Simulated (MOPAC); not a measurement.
# C5H10 (1-pentene): levels of theory compared

Wanted: a comparison of 6 runs (AM1, MNDO, PM3, PM6, PM6-ORG, PM7) of C5H10 (1-pentene). 

The results are computed with MOPAC 23.2.5.

5 further runs of the same task are left out: 5 set aside as unsound or not needed.

## Step 1: The molecule

C5H10: 15 atoms, total charge 0, spin state singlet. SMILES: `C=CCCC`. Geometry: a rough force-field guess. This is one conformer, not always the lowest.

Bond lengths: C1–C2 1.349 Å, C2–C3 1.468 Å, C3–C4 1.529 Å, C4–C5 1.504 Å, C1–H6 1.069 Å, C1–H7 1.142 Å, C2–H8 1.110 Å, C3–H9 1.139 Å, C3–H10 1.132 Å, C4–H11 1.115 Å, C4–H12 1.118 Å, C5–H13 1.094 Å, C5–H14 1.104 Å, C5–H15 1.148 Å. Some angles: C1–C2–C3 123.9°, C2–C3–C4 116.6°, C3–C4–C5 112.8°, C1–C2–H8 120.2°, C3–C2–H8 115.8°, C2–C1–H6 121.8°, C2–C1–H7 120.2°, C2–C3–H9 109.2°, C2–C3–H10 105.5°, C4–C3–H9 110.4°.

## Step 2: Energy and forces at AM1 (run 1)

calc.mop reads:

```
AM1 DISP GRADIENTS BONDS 1SCF AUX(PRECISION=6) THREADS=1
gradient of C5H10

C -0.590400 1 1.867800 1 -1.509300 1
C 0.186900 1 0.910100 1 -0.963100 1
C -0.269200 1 -0.458900 1 -0.692400 1
C -0.430500 1 -0.849600 1 0.777100 1
C 0.870200 1 -0.832900 1 1.531100 1
H -1.581900 1 1.661800 1 -1.852100 1
H -0.195100 1 2.933000 1 -1.624700 1
H 1.210300 1 1.156200 1 -0.611100 1
H -1.237300 1 -0.649700 1 -1.261600 1
H 0.482500 1 -1.135200 1 -1.201400 1
H -0.899400 1 -1.859500 1 0.837700 1
H -1.125200 1 -0.110900 1 1.247300 1
H 1.330100 1 0.154000 1 1.637200 1
H 1.617600 1 -1.495200 1 1.061400 1
H 0.698400 1 -1.209000 1 2.602100 1
```

Command:

```bash
mopac calc.mop
```

calc.out:

```text
MOPAC v23.2.5
AM1 CALCULATION RESULTS
[...]
           Empirical Formula: C5 H10  =    15 atoms
      MOLECULAR POINT GROUP   :   C1
[...]
     SCF FIELD WAS ACHIEVED
[...]
                              SUM =         -1.98328 KCAL/MOL = FINAL HEAT OF FORMATION
          TOTAL ENERGY            =       -777.77527 EV
          ELECTRONIC ENERGY       =      -3067.72992 EV
          CORE-CORE REPULSION     =       2289.95465 EV
          COSMO AREA              =        129.95 SQUARE ANGSTROMS
          COSMO VOLUME            =        117.82 CUBIC ANGSTROMS
          GRADIENT NORM           =         99.50178          =       25.69125 PER ATOM
          IONIZATION POTENTIAL    =          9.873394 EV
          HOMO LUMO ENERGIES (EV) =         -9.873  1.297
          NO. OF FILLED LEVELS    =         15
          MOLECULAR WEIGHT        =         70.1340         POINT GROUP:  C1
[...]
              NET ATOMIC CHARGES AND DIPOLE CONTRIBUTIONS
  ATOM NO.   TYPE          CHARGE      No. of ELECS.   s-Pop       p-Pop
    1          C          -0.226342        4.2263     1.25366     2.97268
    2          C          -0.162504        4.1625     1.23207     2.93044
    3          C          -0.138540        4.1385     1.20984     2.92870
    4          C          -0.139398        4.1394     1.21327     2.92612
    5          C          -0.210894        4.2109     1.22149     2.98941
    6          H           0.112516        0.8875     0.88748
    7          H           0.113114        0.8869     0.88689
    8          H           0.117862        0.8821     0.88214
    9          H           0.078979        0.9210     0.92102
   10          H           0.079743        0.9203     0.92026
   11          H           0.083438        0.9166     0.91656
   12          H           0.080299        0.9197     0.91970
[...]
 DIPOLE           X         Y         Z       TOTAL
 POINT-CHG.    -0.025    -0.185     0.210     0.281
 HYBRID         0.061     0.024    -0.042     0.078
 SUM            0.036    -0.160     0.168     0.235
[...]
 * JOB ENDED NORMALLY *
[...]
```

Run time: 0.04 s. Hardware: 1 thread of Arm Neoverse N1, shared host.

## Step 3: Energy and gradient at MNDO (run 2)

c5h10.mop reads:

```
MNDO 1SCF BONDS DISP GRADIENTS AUX(PRECISION=6) THREADS=1
C5H10

C -0.590400 1 1.867800 1 -1.509300 1
C 0.186900 1 0.910100 1 -0.963100 1
C -0.269200 1 -0.458900 1 -0.692400 1
C -0.430500 1 -0.849600 1 0.777100 1
C 0.870200 1 -0.832900 1 1.531100 1
H -1.581900 1 1.661800 1 -1.852100 1
H -0.195100 1 2.933000 1 -1.624700 1
H 1.210300 1 1.156200 1 -0.611100 1
H -1.237300 1 -0.649700 1 -1.261600 1
H 0.482500 1 -1.135200 1 -1.201400 1
H -0.899400 1 -1.859500 1 0.837700 1
H -1.125200 1 -0.110900 1 1.247300 1
H 1.330100 1 0.154000 1 1.637200 1
H 1.617600 1 -1.495200 1 1.061400 1
H 0.698400 1 -1.209000 1 2.602100 1
```

Command:

```bash
mopac c5h10.mop
```

c5h10.out:

```text
MOPAC v23.2.5
MNDO CALCULATION RESULTS
[...]
           Empirical Formula: C5 H10  =    15 atoms
      MOLECULAR POINT GROUP   :   C1
[...]
     SCF FIELD WAS ACHIEVED
[...]
                              SUM =          1.32640 KCAL/MOL = FINAL HEAT OF FORMATION
          TOTAL ENERGY            =       -781.15430 EV
          ELECTRONIC ENERGY       =      -3078.68975 EV
          CORE-CORE REPULSION     =       2297.53546 EV
          COSMO AREA              =        129.95 SQUARE ANGSTROMS
          COSMO VOLUME            =        117.82 CUBIC ANGSTROMS
          GRADIENT NORM           =        124.82958          =       32.23086 PER ATOM
          IONIZATION POTENTIAL    =          9.877839 EV
          HOMO LUMO ENERGIES (EV) =         -9.878  1.074
          NO. OF FILLED LEVELS    =         15
          MOLECULAR WEIGHT        =         70.1340         POINT GROUP:  C1
[...]
              NET ATOMIC CHARGES AND DIPOLE CONTRIBUTIONS
  ATOM NO.   TYPE          CHARGE      No. of ELECS.   s-Pop       p-Pop
    1          C          -0.055803        4.0558     1.23864     2.81716
    2          C          -0.124023        4.1240     1.22163     2.90240
    3          C           0.022202        3.9778     1.20419     2.77360
    4          C          -0.011643        4.0116     1.21139     2.80025
    5          C           0.026624        3.9734     1.21788     2.75549
    6          H           0.045646        0.9544     0.95435
    7          H           0.040743        0.9593     0.95926
    8          H           0.052644        0.9474     0.94736
    9          H           0.001937        0.9981     0.99806
   10          H           0.001595        0.9984     0.99840
   11          H           0.012268        0.9877     0.98773
   12          H           0.006431        0.9936     0.99357
[...]
 DIPOLE           X         Y         Z       TOTAL
 POINT-CHG.    -0.110     0.059     0.057     0.137
 HYBRID         0.045     0.020    -0.034     0.060
 SUM           -0.065     0.079     0.023     0.105
[...]
 * JOB ENDED NORMALLY *
[...]
```

Wall time 0.04 s (1 thread of Arm Neoverse N1, shared host).

Runs 3 to 5 aren't shown in full; the table further down has their settings and results.

## Step 4: Energy and forces at PM7 (run 6)

job.mop reads:

```
PM7 1SCF DISP GRADIENTS BONDS AUX(PRECISION=9) THREADS=1
C5H10, PM7

C -0.590400 1 1.867800 1 -1.509300 1
C 0.186900 1 0.910100 1 -0.963100 1
C -0.269200 1 -0.458900 1 -0.692400 1
C -0.430500 1 -0.849600 1 0.777100 1
C 0.870200 1 -0.832900 1 1.531100 1
H -1.581900 1 1.661800 1 -1.852100 1
H -0.195100 1 2.933000 1 -1.624700 1
H 1.210300 1 1.156200 1 -0.611100 1
H -1.237300 1 -0.649700 1 -1.261600 1
H 0.482500 1 -1.135200 1 -1.201400 1
H -0.899400 1 -1.859500 1 0.837700 1
H -1.125200 1 -0.110900 1 1.247300 1
H 1.330100 1 0.154000 1 1.637200 1
H 1.617600 1 -1.495200 1 1.061400 1
H 0.698400 1 -1.209000 1 2.602100 1
```

Command:

```bash
mopac job.mop
```

job.out:

```text
MOPAC v23.2.5
PM7 CALCULATION RESULTS
[...]
           Empirical Formula: C5 H10  =    15 atoms
      MOLECULAR POINT GROUP   :   C1
[...]
     SCF FIELD WAS ACHIEVED
[...]
                              SUM =         -0.00945 KCAL/MOL = FINAL HEAT OF FORMATION
          TOTAL ENERGY            =       -748.76659 EV
          ELECTRONIC ENERGY       =      -3073.99308 EV
          CORE-CORE REPULSION     =       2325.22649 EV
          COSMO AREA              =        129.95 SQUARE ANGSTROMS
          COSMO VOLUME            =        117.82 CUBIC ANGSTROMS
          GRADIENT NORM           =         98.81300          =       25.51341 PER ATOM
          IONIZATION POTENTIAL    =          9.902610 EV
          HOMO LUMO ENERGIES (EV) =         -9.903  1.143
          NO. OF FILLED LEVELS    =         15
          MOLECULAR WEIGHT        =         70.1340         POINT GROUP:  C1
[...]
              NET ATOMIC CHARGES AND DIPOLE CONTRIBUTIONS
  ATOM NO.   TYPE          CHARGE      No. of ELECS.   s-Pop       p-Pop
    1          C          -0.343242        4.3432     1.10799     3.23525
    2          C          -0.113426        4.1134     1.09373     3.01970
    3          C          -0.296843        4.2968     1.05439     3.24246
    4          C          -0.235267        4.2353     1.05199     3.18328
    5          C          -0.439751        4.4398     1.05468     3.38507
    6          H           0.142534        0.8575     0.85747
    7          H           0.149825        0.8502     0.85018
    8          H           0.139216        0.8608     0.86078
    9          H           0.144815        0.8552     0.85519
   10          H           0.147906        0.8521     0.85209
   11          H           0.135011        0.8650     0.86499
   12          H           0.140285        0.8597     0.85972
[...]
 DIPOLE           X         Y         Z       TOTAL
 POINT-CHG.     0.131    -0.472     0.340     0.597
 HYBRID         0.072    -0.009    -0.039     0.082
 SUM            0.203    -0.481     0.302     0.603
[...]
 * JOB ENDED NORMALLY *
[...]
```

Wall time 0.04 s (1 thread of Arm Neoverse N1, shared host).

## Step 5: Overview of the runs

| run | level | heat of formation (kcal/mol) | dipole moment (D) | HOMO energy (eV) | LUMO energy (eV) | wall time |
| --- | --- | --- | --- | --- | --- | --- |
| 1 | AM1 | -1.98 | 0.24 | -9.87 | 1.30 | 0.04 s |
| 2 | MNDO | 1.33 | 0.11 | -9.88 | 1.07 | 0.04 s |
| 3 | PM3 | 1.33 | 0.21 | -9.99 | 1.06 | 0.04 s |
| 4 | PM6 | 1.40 | 0.66 | -9.81 | 1.31 | 0.04 s |
| 5 | PM6-ORG | -0.39 | 0.36 | -9.95 | 1.72 | 0.04 s |
| 6 | PM7 | -0.01 | 0.60 | -9.90 | 1.14 | 0.04 s |

## Step 6: Outcome

| quantity | value |
| --- | --- |
| run 6: total energy | -27.51666 Eh |
| run 6: dipole moment | 0.60 D |
| run 6: HOMO energy | -9.90 eV |
| run 6: LUMO energy | 1.14 eV |
| run 6: HOMO–LUMO gap | 11.05 eV |
| run 6: dispersion energy | -3.32 kJ/mol |
| run 6: heat of formation at this unrelaxed shape | 0.0 kcal/mol |
| run 6: largest force on an atom | 2.050 eV/Å |

The dipole moment (its size) runs from 0.11 D (MNDO) to 0.66 D (PM6). The HOMO–LUMO gap runs from 10.95 eV (MNDO) to 11.67 eV (PM6-ORG). Force-field and semi-empirical energies have zeros of their own, so their totals don't compare. All runs together took 0.24 s, the longest 0.04 s.
